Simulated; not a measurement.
Input file:

```yaml
crystal:
  periodic: [false, false, false]
  atoms:
    - { symbol: C, position_ang: [-0.36548, 0.8798, -0.1886] }
    - { symbol: "N", position_ang: [-0.44808, -0.37465, -0.15952] }
    - { symbol: C, position_ang: [0.43707, -1.24758, 0.23481] }
    - { symbol: "N", position_ang: [1.09551, -2.14048, 0.54004] }
    - { symbol: H, position_ang: [0.50461, 1.45617, 0.12975] }
    - { symbol: H, position_ang: [-1.22363, 1.42674, -0.55647] }
basis:
  gaussian: { orbitals: def2-SVP }
hamiltonian:
  xc: b3lyp
relax:
  f_tol: 0.015
  max_steps: 40
```

Run as:

```bash
$ dft run input.yaml --threads 1 --pin off --max-ram 2048MiB --backend cpu --events-out ev --progress --plain --runs-dir out
```

Hardware: 1 thread of Intel(R) Xeon(R) Processor @ 2.70GHz (shared host).

Problem. Roughly how long does this run take, and how much memory?

Solution. 15 s, with a peak of 0.13 GiB, for 8 ionic steps.
